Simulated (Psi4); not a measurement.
# UMP2/pcseg-3 (density fitting, density fitting for correlation, sweep point 4) run of CH4NSi (SMILES C=N[SiH2])

Aim: the energy change on altering one bond length of CH4NSi at UMP2/pcseg-3 (density fitting, density fitting for correlation, sweep point 4), from 2 runs. 

The calculation is run with Psi4 1.11.

## Step 1: The system as given

CH4NSi has 7 atoms, charge 0, and is taken as a doublet. SMILES: `C=N[SiH2]`. The shape is that of a GFN2-xTB optimisation.

Bond lengths: C1–N2 1.298 Å, N2–Si3 1.642 Å, C1–H4 1.080 Å, C1–H5 1.083 Å, Si3–H6 1.458 Å, Si3–H7 1.446 Å. Angles: C1–N2–Si3 141.5°, N2–C1–H4 117.7°, N2–C1–H5 124.7°, N2–Si3–H6 133.0°, N2–Si3–H7 110.5°, H4–C1–H5 117.6°, H6–Si3–H7 116.5°.

## Step 2: A single-point energy at UMP2/pcseg-3 (density fitting, density fitting for correlation, sweep point 4)

File calc.dat:

```
memory 1600 mb

molecule {
  0 2
  C     -1.243710    -0.210880    -0.669260
  N     -0.016440    -0.432190    -0.308170
  Si     1.178680     0.190460     0.630130
  H     -1.697610    -0.908750    -1.356980
  H     -1.844990     0.624540    -0.331550
  H      1.258060     1.367600     1.486690
  H      2.366000    -0.630770     0.549130
  units angstrom
  symmetry c1
}

set {
  basis pcseg-3
  reference uhf
  puream true
  scf_type df
  num_frozen_docc 7
  maxiter 150
}

E, wfn = energy("mp2", return_wfn=True)
```

On the command line:

```
$ psi4 -i calc.dat -o calc.out -n 1
```

calc.out:

```text
[...]
  Running in c1 symmetry.
[...]
  Nuclear repulsion =   94.134155473035250
[...]
  Multiplicity = 2
[...]
  Nalpha       = 16
  Nbeta        = 15
[...]
    Number of basis functions: 316
[...]
   @DF-UHF iter   1:  -383.39198383352027   -6.96913e-01   1.63886e-03 DIIS/ADIIS
[...]
   @DF-UHF iter  16:  -383.56380636051762   -2.12992e-10   8.74823e-09 DIIS
[...]
   @S^2 Observed:                9.585653961E-01
[...]
    Orbital Energies [Eh]
    ---------------------
    Alpha Occupied:
       1A    -68.723444     2A    -15.548784     3A    -11.283231
       4A     -6.119832     5A     -4.236004     6A     -4.224428
       7A     -4.223864     8A     -1.177422     9A     -0.876944
      10A     -0.716723    11A     -0.639359    12A     -0.594379
      13A     -0.499330    14A     -0.473737    15A     -0.384274
      16A     -0.270087
    Alpha Virtual:
      17A      0.070742    18A      0.081860    19A      0.084527
      20A      0.091584    21A      0.104843    22A      0.128308
      23A      0.129294    24A      0.152294    25A      0.159491
[...]
  @DF-UHF Final Energy:  -383.56380636051762
   => Energetics <=
    Nuclear Repulsion Energy =             94.1341554730352499
    One-Electron Energy =                -715.7051429908021873
    Two-Electron Energy =                 238.0071811572493630
    Total Energy =                       -383.5638063605176171
  UHF NO Occupations:
  HONO-2 :   14  A 1.9944285
  HONO-1 :   15  A 1.9010585
[...]
 Multipole Moments:
 ------------------------------------------------------------------------------------
     Multipole            Electronic (a.u.)      Nuclear  (a.u.)        Total (a.u.)
 ------------------------------------------------------------------------------------
 L = 1.  Multiply by 2.5417464519 to convert [e a0] to [Debye]
 Dipole X            :          0.6820756           -1.0609931           -0.3789175
 Dipole Y            :         -0.1973791            0.6114941            0.4141149
 Dipole Z            :          0.1546267           -0.0257262            0.1289005
 Magnitude           :                                                    0.5759210
[...]
```

Wall time 7.2 s (1 thread of AMD EPYC 9R45 (Zen 5), shared host); peak memory 0.79 GiB.

## Step 3: The distorted shape

File calc.in:

```
memory 1600 mb

molecule mol {
  0 2
  C     -1.016771     0.138038    -0.325417
  N      0.210499    -0.083272     0.035673
  Si     1.405619     0.539378     0.973973
  H     -1.697610    -0.908750    -1.356980
  H     -1.618051     0.973458     0.012293
  H      1.484999     1.716518     1.830533
  H      2.592939    -0.281852     0.892973
  symmetry c1
}

set basis pcseg-3
set reference uhf
set puream true
set scf_type df
set num_frozen_docc 7
set maxiter 150

energy('mp2')
```

On the command line:

```
$ psi4 calc.in calc.out -n 1
```

calc.out:

```text
[...]
  Running in c1 symmetry.
[...]
  Nuclear repulsion =   92.504184531536154
[...]
  Multiplicity = 2
[...]
  Nalpha       = 16
  Nbeta        = 15
[...]
    Number of basis functions: 316
[...]
   @DF-UHF iter   1:  -383.31963266836397   -8.30192e-01   1.58822e-03 DIIS/ADIIS
[...]
   @DF-UHF iter  20:  -383.48270548943475   -1.74111e-10   6.19715e-09 DIIS
[...]
   @S^2 Observed:                1.104893157E+00
[...]
    Orbital Energies [Eh]
    ---------------------
    Alpha Occupied:
       1A    -68.733420     2A    -15.563129     3A    -11.330165
       4A     -6.129621     5A     -4.245696     6A     -4.234360
       7A     -4.233571     8A     -1.186963     9A     -0.865983
      10A     -0.724133    11A     -0.612674    12A     -0.563869
      13A     -0.491856    14A     -0.488202    15A     -0.366905
      16A     -0.279945
    Alpha Virtual:
      17A      0.063970    18A      0.078109    19A      0.079565
      20A      0.086213    21A      0.100934    22A      0.123655
      23A      0.128544    24A      0.150652    25A      0.155604
[...]
  @DF-UHF Final Energy:  -383.48270548943475
   => Energetics <=
    Nuclear Repulsion Energy =             92.5041845315361542
    One-Electron Energy =                -712.2251629387158118
    Two-Electron Energy =                 236.2382729177449505
    Total Energy =                       -383.4827054894347498
  UHF NO Occupations:
  HONO-2 :   14  A 1.9322665
  HONO-1 :   15  A 1.8917746
[...]
 Multipole Moments:
 ------------------------------------------------------------------------------------
     Multipole            Electronic (a.u.)      Nuclear  (a.u.)        Total (a.u.)
 ------------------------------------------------------------------------------------
 L = 1.  Multiply by 2.5417464519 to convert [e a0] to [Debye]
 Dipole X            :          1.1536710           -1.2588828           -0.1052118
 Dipole Y            :          0.2756493            0.3072394            0.5828887
 Dipole Z            :          0.6892237           -0.3255555            0.3636682
 Magnitude           :                                                    0.6950420
[...]
```

Wall time 8.1 s (1 thread of AMD EPYC 9R45 (Zen 5), shared host); peak memory 0.79 GiB.

## Step 4: Outcome

Level: UMP2/pcseg-3 (density fitting, density fitting for correlation, sweep point 4), 7 core orbitals frozen.

| quantity | value |
| --- | --- |
| first shape: total energy | -384.04590 Eh |
| first shape: HOMO energy (Hartree–Fock orbitals) (highest over α and β) | -7.35 eV |
| first shape: LUMO energy (Hartree–Fock orbitals) (lowest over α and β) | 1.47 eV |
| first shape: correlation energy (7 core orbitals frozen) | -482.1 mEh |
| first shape: ⟨S²⟩ of the reference determinant | 0.959 |
| distorted shape: total energy | -383.96336 Eh |
| distorted shape: HOMO energy (Hartree–Fock orbitals) (highest over α and β) | -7.62 eV |
| distorted shape: LUMO energy (Hartree–Fock orbitals) (lowest over α and β) | 1.36 eV |
| distorted shape: correlation energy (7 core orbitals frozen) | -480.7 mEh |
| distorted shape: ⟨S²⟩ of the reference determinant | 1.105 |
| energy change with the C1–H4 bond stretched from 1.080 to 1.620 Å | 2.246 eV |

With the C1–H4 bond stretched from 1.080 to 1.620 Å the energy rises by 2.25 eV (52 kcal/mol). The first shape isn't relaxed at this level, so the change isn't measured from a minimum. ⟨S²⟩ (first shape) is 0.96 where a pure doublet has 0.75: the reference is spin-contaminated. ⟨S²⟩ (distorted shape) is 1.10 where a pure doublet has 0.75: the reference is spin-contaminated.
